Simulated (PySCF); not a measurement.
Basis-set dependence of excited states

Compound: C₃H₈S₂.
Structure used (PBE0-D3(BJ)/def2-SVP), in Å, numbered top down from 1:
```xyz
13
C3H8S2 angstrom
C      1.7745    0.6763    0.3919
S      0.6454    0.9844   -0.9820
C     -0.3350   -0.5411   -0.9621
C     -1.1904   -0.7427    0.2787
S     -2.4410    0.5501    0.5279
H      2.3472   -0.2511    0.2389
H      1.2535    0.6375    1.3599
H      2.4765    1.5215    0.4132
H      0.3431   -1.4006   -1.1011
H     -0.9753   -0.4692   -1.8548
H     -1.7531   -1.6847    0.1834
H     -0.5603   -0.8406    1.1770
H     -1.5712    1.5689    0.3200
```

TDDFT with PBE0 (PySCF), vertical singlets, core orbitals frozen in the response, spherical d and f functions. The structure is a single PBE0-D3(BJ)/def2-SVP conformer in the gas phase; no vibrational or solvent corrections.

```tsv
basis	functions	diffuse	S1 (eV)	S2 (eV)	S3 (eV)	S4 (eV)	S5 (eV)	LUMO (eV)	α (au)
6-31G*	94	no	5.91	5.99	6.74	6.87	7.66	1.10	64.0
6-31+G*	114	yes	5.50	5.57	5.85	6.05	6.20	0.04	73.1
def2-SVP	118	no	6.10	6.17	6.71	6.86	7.28	1.23	63.7
def2-SVPD	178	yes	5.60	5.66	6.03	6.12	6.30	0.27	80.7
aug-cc-pVDZ	195	yes	5.33	5.49	5.65	5.88	5.96	-0.26	81.6
def2-TZVP	215	no	5.67	5.70	6.28	6.45	6.84	0.65	74.7
def2-TZVPD	275	yes	5.38	5.48	5.77	5.93	6.05	0.00	82.2
```

Q: Compare the sets with the largest diffuse one.

A: States are compared by their number. Against the largest diffuse basis here (def2-TZVPD, itself not a converged limit), sets without diffuse functions differ by up to 0.72 eV in S1 and 1.60 eV in S5; the smaller diffuse sets differ by up to 0.22 and 0.24 eV. State by state, the largest deviation of a set without diffuse functions is S1 0.72, S2 0.69, S3 0.97, S4 0.93, S5 1.60 eV. The same number needn't mean the same state in each row. Against def2-TZVPD the polarisability deviates by -22% in 6-31G*, -11% in 6-31+G*, -22% in def2-SVP, -2% in def2-SVPD, -1% in aug-cc-pVDZ, -9% in def2-TZVP. A single + in a Pople set puts diffuse functions on heavy atoms only.

Wall-clock times with 13 atoms in the input: TDDFT PBE0/6-31G*, 9.8 s; TDDFT PBE0/def2-SVP, 18 s; TDDFT PBE0/aug-cc-pVDZ, 21 s; TDDFT PBE0/def2-TZVPD, 36 s; TDDFT PBE0/def2-TZVP, 41 s; TDDFT PBE0/def2-SVPD, 1.9 min. They ran on one thread (processor not recorded). Each time covers all that its run computed.
